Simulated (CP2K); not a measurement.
**A workflow on C2H3F3 (1,1,1-trifluoroethane)**

Wanted: the energy (RPA@PBE/ccGRB-D), then a single-point energy, then a single-point energy, then a single-point energy, then a single-point energy of C2H3F3 (1,1,1-trifluoroethane). The setting varied is the solver. 

The results are computed with CP2K 2026.2.

**1. The structure to begin with**

The species is C2H3F3 (8 atoms), meant as a singlet with charge 0. SMILES: `CC(F)(F)F`. The shape is that of a PBE0-D4/def2-TZVP optimisation.

Bond lengths: C1–C2 1.497 Å, C2–F3 1.341 Å, C2–F4 1.341 Å, C2–F5 1.341 Å, C1–H6 1.089 Å, C1–H7 1.089 Å, C1–H8 1.089 Å. Some angles: C1–C2–F3 111.8°, C1–C2–F4 111.8°, C1–C2–F5 111.8°, F3–C2–F4 107.1°, F3–C2–F5 107.1°, F4–C2–F5 107.1°, C2–C1–H6 109.3°, C2–C1–H7 109.3°, C2–C1–H8 109.3°, H6–C1–H7 109.7°.

**2. The energy at RPA@PBE/ccGRB-D (density fitting, core potential, minimax 1, quadrature points 10) (run 1)**

run.inp reads:

```
&FORCE_EVAL
 METHOD QS
 &DFT
  BASIS_SET_FILE_NAME BASIS_ccGRB_UZH
  POTENTIAL_FILE_NAME POTENTIAL_UZH
  AUTO_BASIS RI_AUX MEDIUM
  SORT_BASIS EXP
  &QS
   METHOD GPW
   EPS_DEFAULT 1.0E-10
  &END QS
  ! real-space grids
  &MGRID
   CUTOFF 400
   REL_CUTOFF 50
   NGRIDS 4
  &END MGRID
  ! no periodic images
  &POISSON
   PERIODIC NONE
   POISSON_SOLVER WAVELET
  &END POISSON
  &SCF
   SCF_GUESS ATOMIC
   EPS_SCF 1.0E-06
   MAX_SCF 50
   &OT
    MINIMIZER DIIS
    PRECONDITIONER FULL_ALL
   &END OT
   &OUTER_SCF
    EPS_SCF 1.0E-06
    MAX_SCF 6
   &END OUTER_SCF
  &END SCF
  ! exchange and correlation
  &XC
   &XC_FUNCTIONAL PBE
   &END XC_FUNCTIONAL
   ! correlation from orbitals
   &WF_CORRELATION
    &RI_RPA
     QUADRATURE_POINTS 10
     MINIMAX_QUADRATURE T
     &HF
      FRACTION 1
      &SCREENING
       EPS_SCHWARZ 1.0E-09
      &END SCREENING
      &MEMORY
       MAX_MEMORY 1050
      &END MEMORY
     &END HF
    &END RI_RPA
    MEMORY 900
    &INTEGRALS
     ERI_METHOD OS
    &END INTEGRALS
    &LOW_SCALING
    &END LOW_SCALING
   &END WF_CORRELATION
  &END XC
  ! extra output
  &PRINT
   &MOMENTS
    PERIODIC F
    REFERENCE COM
    MAX_MOMENT 1
   &END MOMENTS
   &MO_CUBES
    NLUMO 1
    NHOMO -1
    WRITE_CUBE F
   &END MO_CUBES
   &HIRSHFELD OFF
   &END HIRSHFELD
  &END PRINT
 &END DFT
 &SUBSYS
  &CELL
   ABC 10.2 10.2 10.2
   PERIODIC NONE
  &END CELL
  &COORD
   UNIT bohr
   C     -1.1629375    -0.2673962     0.8910059
   C      1.0537113     0.2076809    -0.8006770
   F      3.1989284    -0.7218754     0.1774453
   F      0.7468198    -0.8658725    -3.0759072
   F      1.4252314     2.6839780    -1.1903385
   H     -0.8345031     0.6345700     2.7115680
   H     -1.3946179    -2.2952614     1.1550006
   H     -2.8583997     0.5160842     0.0264562
  &END COORD
  &TOPOLOGY
   &CENTER_COORDINATES
   &END CENTER_COORDINATES
  &END TOPOLOGY
  &KIND C
   BASIS_SET ccGRB-D-q4
   POTENTIAL GTH-PBE-q4
  &END KIND
  &KIND F
   BASIS_SET ccGRB-D-q7
   POTENTIAL GTH-PBE-q7
  &END KIND
  &KIND H
   BASIS_SET ccGRB-D-q1
   POTENTIAL GTH-PBE-q1
  &END KIND
 &END SUBSYS
&END FORCE_EVAL

&GLOBAL
 PROJECT run
 RUN_TYPE ENERGY
 PRINT_LEVEL MEDIUM
&END GLOBAL
```

Launch:

```bash
OMP_NUM_THREADS=1 cp2k.psmp -i run.inp -o run.out
```

The log of the run, shortened:

```text
CP2K| version string:                                       CP2K version 2026.2
[...]
 GLOBAL| Method name                                                        CP2K
[...]
 GLOBAL| Run type                                                         ENERGY
[...]
 DFT| Spin restricted Kohn-Sham (RKS) calculation                            RKS
 DFT| Multiplicity                                                             1
[...]
 DFT| Charge                                                                   0
[...]
 FUNCTIONAL| PBE:
 QS| Method:                                                                 GPW
[...]
 QS| Density cutoff [a.u.]:                                                200.0
[...]
 QS| Relative density cutoff [a.u.]:                                        25.0
[...]
                             - Atoms:                                          8
[...]
                             - Spherical basis functions:                     80
[...]
 Number of electrons:                                                         32
[...]
     1 OT DIIS     0.15E+00    1.7     0.17017461       -83.1073404634 -8.31E+01
[...]
    34 OT DIIS     0.15E+00    1.2     0.00000089       -85.8226801544 -3.16E-11
  *** SCF run converged in    34 steps ***
[...]
  Overlap energy of the core charge distribution:               0.00000101659583
  Self energy of the core charge distribution:               -223.94218035302538
  Core Hamiltonian energy:                                     64.13034960376255
  Hartree energy:                                              92.58296909283573
  Exchange-correlation energy:                                -18.59381951461772
  Total energy:                                               -85.82268015444897
[...]
                     Mulliken Population Analysis
 #  Atom  Element  Kind  Atomic population                           Net charge
       1     C        1          4.174377                             -0.174377
       2     C        1          3.717770                              0.282230
       3     F        2          7.095778                             -0.095778
       4     F        2          7.095789                             -0.095789
       5     F        2          7.095569                             -0.095569
       6     H        3          0.940278                              0.059722
       7     H        3          0.940108                              0.059892
       8     H        3          0.940331                              0.059669
 # Total charge                             32.000000                  0.000000
[...]
  Dipole moment [Debye]
    X= -0.1587199E+01 Y= -0.3396355E+00 Z=  0.1211883E+01  Total=      2.0256394
[...]
 HOMO - LUMO gap [eV] :   10.377968
[...]
 ENERGY| Total FORCE_EVAL ( QS ) energy [hartree]            -85.675191764555393
[...]
```

It took 50 s on 1 thread of Intel Xeon 6975P-C (Granite Rapids), shared host; peak memory 0.86 GiB.

**3. A single-point energy at RPA@PBE/ccGRB-D (density fitting, core potential, minimax 1, quadrature points 10) (run 2)**

run.inp reads:

```
&GLOBAL
 PROJECT run
 RUN_TYPE ENERGY
 PRINT_LEVEL MEDIUM
&END
&FORCE_EVAL
 METHOD Quickstep
 &DFT
  BASIS_SET_FILE_NAME BASIS_ccGRB_UZH
  POTENTIAL_FILE_NAME POTENTIAL_UZH
  AUTO_BASIS RI_AUX MEDIUM
  SORT_BASIS EXP
  &QS
   METHOD GPW
   EPS_DEFAULT 1.0E-10
  &END
  &MGRID
   CUTOFF 400
   REL_CUTOFF 50
   NGRIDS 4
  &END
  &POISSON
   PERIODIC NONE
   POISSON_SOLVER WAVELET
  &END
  &SCF
   SCF_GUESS ATOMIC
   EPS_SCF 1.0E-06
   MAX_SCF 50
   &OT
    MINIMIZER CG
    PRECONDITIONER FULL_SINGLE_INVERSE
   &END
   &OUTER_SCF
    EPS_SCF 1.0E-06
    MAX_SCF 6
   &END
  &END
  &XC
   &XC_FUNCTIONAL PBE
   &END
   &WF_CORRELATION
    &RI_RPA
     QUADRATURE_POINTS 10
     MINIMAX_QUADRATURE T
     &HF
      FRACTION 1
      &SCREENING
       EPS_SCHWARZ 1.0E-09
      &END
      &MEMORY
       MAX_MEMORY 1050
      &END
     &END
    &END
    MEMORY 900
    &INTEGRALS
     ERI_METHOD OS
    &END
    &LOW_SCALING
    &END
   &END
  &END
  &PRINT
   &MOMENTS
    PERIODIC F
    REFERENCE COM
    MAX_MOMENT 1
   &END
   &MO_CUBES
    NLUMO 1
    NHOMO -1
    WRITE_CUBE F
   &END
   &HIRSHFELD OFF
   &END
  &END
 &END
 &SUBSYS
  &CELL
   ABC 10.2 10.2 10.2
   PERIODIC NONE
  &END
  &COORD
   UNIT bohr
   C     -1.1629375    -0.2673962     0.8910059
   C      1.0537113     0.2076809    -0.8006770
   F      3.1989284    -0.7218754     0.1774453
   F      0.7468198    -0.8658725    -3.0759072
   F      1.4252314     2.6839780    -1.1903385
   H     -0.8345031     0.6345700     2.7115680
   H     -1.3946179    -2.2952614     1.1550006
   H     -2.8583997     0.5160842     0.0264562
  &END
  &TOPOLOGY
   &CENTER_COORDINATES
   &END
  &END
  &KIND C
   BASIS_SET ccGRB-D-q4
   POTENTIAL GTH-PBE-q4
  &END
  &KIND F
   BASIS_SET ccGRB-D-q7
   POTENTIAL GTH-PBE-q7
  &END
  &KIND H
   BASIS_SET ccGRB-D-q1
   POTENTIAL GTH-PBE-q1
  &END
 &END
&END
```

Launch:

```bash
OMP_NUM_THREADS=1 cp2k.psmp -i run.inp > run.out 2>&1
```

The log of the run, shortened:

```text
CP2K| version string:                                       CP2K version 2026.2
[...]
 GLOBAL| Method name                                                        CP2K
[...]
 GLOBAL| Run type                                                         ENERGY
[...]
 DFT| Spin restricted Kohn-Sham (RKS) calculation                            RKS
 DFT| Multiplicity                                                             1
[...]
 DFT| Charge                                                                   0
[...]
 FUNCTIONAL| PBE:
 QS| Method:                                                                 GPW
[...]
 QS| Density cutoff [a.u.]:                                                200.0
[...]
 QS| Relative density cutoff [a.u.]:                                        25.0
[...]
                             - Atoms:                                          8
[...]
                             - Spherical basis functions:                     80
[...]
 Number of electrons:                                                         32
[...]
     1 OT CG       0.80E-01    1.6     0.14627582       -83.1073404634 -8.31E+01
[...]
    29 OT CG       0.82E-01    1.2     0.00000067       -85.8226801544 -9.77E-11
  *** SCF run converged in    29 steps ***
[...]
  Overlap energy of the core charge distribution:               0.00000101659583
  Self energy of the core charge distribution:               -223.94218035302538
  Core Hamiltonian energy:                                     64.13034471029744
  Hartree energy:                                              92.58297322380783
  Exchange-correlation energy:                                -18.59381875211533
  Total energy:                                               -85.82268015443961
[...]
  Dipole moment [Debye]
    X= -0.1587196E+01 Y= -0.3396397E+00 Z=  0.1211897E+01  Total=      2.0256459
[...]
 HOMO - LUMO gap [eV] :   10.377967
[...]
 ENERGY| Total FORCE_EVAL ( QS ) energy [hartree]            -85.675192450378461
[...]
```

It took 68 s on 1 thread of Intel Xeon 6975P-C (Granite Rapids), shared host; peak memory 0.85 GiB.

Runs 3 to 4 aren't shown in full; the table further down has their settings and results.

**4. The energy at RPA@PBE/ccGRB-D (density fitting, core potential, minimax 1, quadrature points 10) (run 5)**

job.inp reads:

```
&GLOBAL
   PROJECT_NAME job
   RUN_TYPE ENERGY
   PRINT_LEVEL MEDIUM
&END GLOBAL

&FORCE_EVAL
   METHOD Quickstep
   &DFT
      BASIS_SET_FILE_NAME BASIS_ccGRB_UZH
      POTENTIAL_FILE_NAME POTENTIAL_UZH
      AUTO_BASIS RI_AUX MEDIUM
      SORT_BASIS EXP
      ! Quickstep
      &QS
         METHOD GPW
         EPS_DEFAULT 1.0E-10
      &END QS
      ! real-space grids
      &MGRID
         CUTOFF 400
         REL_CUTOFF 50
         NGRIDS 4
      &END MGRID
      &POISSON
         PERIODIC NONE
         POISSON_SOLVER WAVELET
      &END POISSON
      ! SCF settings
      &SCF
         SCF_GUESS ATOMIC
         EPS_SCF 1.0E-06
         MAX_SCF 150
         ADDED_MOS 5
         &DIAGONALIZATION
            ALGORITHM STANDARD
         &END DIAGONALIZATION
         &MIXING
            METHOD PULAY_MIXING
            ALPHA 0.3
            NBUFFER 8
         &END MIXING
      &END SCF
      &XC
         &XC_FUNCTIONAL PBE
         &END XC_FUNCTIONAL
         &WF_CORRELATION
            &RI_RPA
               QUADRATURE_POINTS 10
               MINIMAX_QUADRATURE T
               &HF
                  FRACTION 1
                  &SCREENING
                     EPS_SCHWARZ 1.0E-09
                  &END SCREENING
                  &MEMORY
                     MAX_MEMORY 1050
                  &END MEMORY
               &END HF
            &END RI_RPA
            MEMORY 900
            &INTEGRALS
               ERI_METHOD OS
            &END INTEGRALS
            &LOW_SCALING
            &END LOW_SCALING
         &END WF_CORRELATION
      &END XC
      &PRINT
         &MOMENTS
            PERIODIC F
            REFERENCE COM
            MAX_MOMENT 1
         &END MOMENTS
         &MO ON
            ENERGIES T
            OCCUPATION_NUMBERS T
            NDIGITS 6
            &EACH
               QS_SCF 0
            &END EACH
            ADD_LAST NUMERIC
         &END MO
         &HIRSHFELD OFF
         &END HIRSHFELD
      &END PRINT
   &END DFT
   ! atoms, cell and kinds
   &SUBSYS
      &CELL
         ABC 10.2 10.2 10.2
         PERIODIC NONE
      &END CELL
      &COORD
         UNIT bohr
         C     -1.1629375    -0.2673962     0.8910059
         C      1.0537113     0.2076809    -0.8006770
         F      3.1989284    -0.7218754     0.1774453
         F      0.7468198    -0.8658725    -3.0759072
         F      1.4252314     2.6839780    -1.1903385
         H     -0.8345031     0.6345700     2.7115680
         H     -1.3946179    -2.2952614     1.1550006
         H     -2.8583997     0.5160842     0.0264562
      &END COORD
      &TOPOLOGY
         &CENTER_COORDINATES
         &END CENTER_COORDINATES
      &END TOPOLOGY
      &KIND C
         BASIS_SET ccGRB-D-q4
         POTENTIAL GTH-PBE-q4
      &END KIND
      &KIND F
         BASIS_SET ccGRB-D-q7
         POTENTIAL GTH-PBE-q7
      &END KIND
      &KIND H
         BASIS_SET ccGRB-D-q1
         POTENTIAL GTH-PBE-q1
      &END KIND
   &END SUBSYS
&END FORCE_EVAL
```

Launch:

```bash
OMP_NUM_THREADS=1 cp2k.psmp -i job.inp -o job.out
```

The log of the run, shortened:

```text
CP2K| version string:                                       CP2K version 2026.2
[...]
 GLOBAL| Method name                                                        CP2K
[...]
 GLOBAL| Run type                                                         ENERGY
[...]
 DFT| Spin restricted Kohn-Sham (RKS) calculation                            RKS
 DFT| Multiplicity                                                             1
[...]
 DFT| Charge                                                                   0
[...]
 FUNCTIONAL| PBE:
 QS| Method:                                                                 GPW
[...]
 QS| Density cutoff [a.u.]:                                                200.0
[...]
 QS| Relative density cutoff [a.u.]:                                        25.0
[...]
                             - Atoms:                                          8
[...]
                             - Spherical basis functions:                     80
[...]
 Number of electrons:                                                         32
[...]
     1 NoMix/Diag. 0.30E+00    1.8     1.19257934       -85.8366597938 -8.58E+01
[...]
    15 Pulay/Diag. 0.30E+00    1.6     0.00000088       -85.8226880007 -1.89E-05
  *** SCF run converged in    15 steps ***
[...]
  Overlap energy of the core charge distribution:               0.00000101659583
  Self energy of the core charge distribution:               -223.94218035302538
  Core Hamiltonian energy:                                     64.13033954270550
  Hartree energy:                                              92.58297015403348
  Exchange-correlation energy:                                -18.59381836103435
  Total energy:                                               -85.82268800072494
[...]
  Dipole moment [Debye]
    X= -0.1587187E+01 Y= -0.3396372E+00 Z=  0.1211888E+01  Total=      2.0256326
[...]
 ENERGY| Total FORCE_EVAL ( QS ) energy [hartree]            -85.675201378756014
[...]
```

Wall time 32 s (1 thread of Intel Xeon 6975P-C (Granite Rapids), shared host); peak memory 1.4 GiB.

**5. Overview of the runs**

```csv
run,solver,mixing,ot minimizer,energy (Eh),dipole moment (D),HOMO energy (eV),LUMO energy (eV),wall time
1,OT,–,DIIS,-85.675192,2.03,-8.99,1.39,50 s
2,OT,–,CG,-85.675192,2.03,-8.99,1.39,68 s
3,DIAG,DIRECT_P_MIXING,–,-85.675190,2.03,-8.99,1.39,26 s
4,DIAG,BROYDEN_MIXING,–,-85.675192,2.03,-8.99,1.39,38 s
5,DIAG,PULAY_MIXING,–,-85.675201,2.03,-8.99,1.39,32 s
```

**6. What came out**

| quantity | value |
| --- | --- |
| run 5, RPA@PBE/ccGRB-D: total energy | -85.67520 Eh |
| run 5, RPA@PBE/ccGRB-D: dipole moment (of the density that the program reports) | 2.03 D |
| run 5, RPA@PBE/ccGRB-D: HOMO energy (PBE Kohn–Sham orbitals) | -8.99 eV |
| run 5, RPA@PBE/ccGRB-D: LUMO energy (PBE Kohn–Sham orbitals) | 1.39 eV |
| run 5, RPA@PBE/ccGRB-D: HOMO–LUMO gap (PBE Kohn–Sham orbitals) | 10.38 eV |
| run 5, RPA@PBE/ccGRB-D: RPA correlation energy | -1177.4 mEh |

**Reading.** Of the runs within 0.1 mEh of the first, run 3 is fastest: 26 s against 50 s. The lowest energy is that of run 5; the highest lies 0.000 eV above it. All runs together took 3.6 min, the longest 68 s.
